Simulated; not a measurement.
System: bis(ethenyl)borinic acid, C$_{4}$H$_{7}$BO, net charge 0, singlet state. SMILES: C=CB(O)C=C
Structure (B3LYP-D3(BJ)/def2-TZVP minimum search):
```xyz
13

C      2.5346    -0.3157    -0.0898
C      1.3031    -0.8205     0.0139
B      0.0180     0.0561     0.0729
O      0.1773     1.4135     0.0237
C     -1.4010    -0.5974     0.1721
C     -2.5428     0.0124    -0.1508
H      3.4202    -0.9404    -0.1343
H      2.6957     0.7557    -0.1338
H      1.2014    -1.9029     0.0539
H     -0.6462     1.9041     0.1098
H     -1.4667    -1.6380     0.4833
H     -3.5074    -0.4801    -0.1001
H     -2.5683     1.0397    -0.5058
```
Unstable Hartree-Fock reference: C=CB(O)C=C.

Wanted: enthalpy of formation at 298 K (from the atomisation energy, B3LYP-D3(BJ)/def2-TZVP harmonic zero-point and thermal terms from the program, and the atoms' enthalpies of formation in the G2/97 table, which holds older values for B and Si; no spin-orbit terms, and no core term in the frozen-core levels), in kcal/mol. Correlated levels leave the core frozen unless marked. Open shells are spin-unrestricted. Spin-orbit coupling is left out. Non-relativistic. The coupled-cluster limit lacks core correlation, which all-electron functionals hold. CBS(X,Y): correlation extrapolated as X^-3; Hartree-Fock from the larger set.

```
level                                program  enthalpy of formation at 298 K (kcal/mol)  minus last row
----------------------------  --------------  -----------------------------------------  --------------
HF/aug-cc-pVDZ                       unnamed                                      307.5           348.5
HF/aug-cc-pVTZ                       unnamed                                      291.4           332.4
HF/aug-cc-pVQZ                       unnamed                                      289.6           330.6
revPBE/def2-TZVPD                    unnamed                                      -25.6            15.4
LC-wPBE/def2-TZVPD                   unnamed                                      -40.4             0.6
B2PLYP-D3(BJ)/def2-TZVPD     unnamed + dftd3                                      -35.7             5.3
B2PLYP/def2-TZVPD                    unnamed                                      -31.0            10.0
MP2/CBS(cc-pVTZ,cc-pVQZ)             unnamed                                      -68.8           -27.8
SCS-MP2/aug-cc-pVDZ                  unnamed                                       29.8            70.8
CCSD(T)/CBS(cc-pVTZ,cc-pVQZ)         unnamed                                      -41.0             0.0
```
